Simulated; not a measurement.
`C=C(Cl)C(C)=O`, relaxed with RKS PBE-D4/def2-SVP from a rough embedded geometry. The force threshold is 0.03 eV/Å; the program also tests the step.

The species carries charge 0 and has multiplicity 1.

Start:

```xyz
11

C    -1.130    0.750   -1.042
C    -1.090   -0.201   -0.042
Cl   -2.563   -0.963    0.389
C     0.129   -0.697    0.641
C     1.467    0.008    0.364
O     0.082   -1.543    1.567
H    -2.015    1.008   -1.516
H    -0.185    1.240   -1.326
H     2.211   -0.472    1.023
H     1.699   -0.195   -0.662
H     1.396    1.066    0.603
```

```json
{"step": "1", "energy (eV)": "-18777.0868", "largest force (eV/Å)": "3.359", "largest move (Å)": "0.000"}
{"step": "2", "energy (eV)": "-18777.2161", "largest force (eV/Å)": "2.265", "largest move (Å)": "0.175"}
{"step": "3 (rejected)", "energy (eV)": "-18776.9879", "largest force (eV/Å)": "3.406", "largest move (Å)": "0.175"}
{"step": "4", "energy (eV)": "-18777.3689", "largest force (eV/Å)": "0.381", "largest move (Å)": "0.085"}
{"step": "5", "energy (eV)": "-18777.3823", "largest force (eV/Å)": "0.122", "largest move (Å)": "0.077"}
{"step": "6", "energy (eV)": "-18777.3832", "largest force (eV/Å)": "0.012", "largest move (Å)": "0.015"}
```

End:

```xyz
11

C    -1.094    0.743   -1.012
C    -1.101   -0.211   -0.056
Cl   -2.573   -1.019    0.394
C     0.120   -0.677    0.709
C     1.446   -0.016    0.370
O     0.032   -1.548    1.558
H    -2.016    1.037   -1.533
H    -0.160    1.250   -1.290
H     2.225   -0.453    1.019
H     1.717   -0.185   -0.692
H     1.404    1.080    0.532
```

Hardware: 4 threads of an Arm Neoverse V2 on a shared host. Wall time 8 s, peak host memory 0.15 GiB.
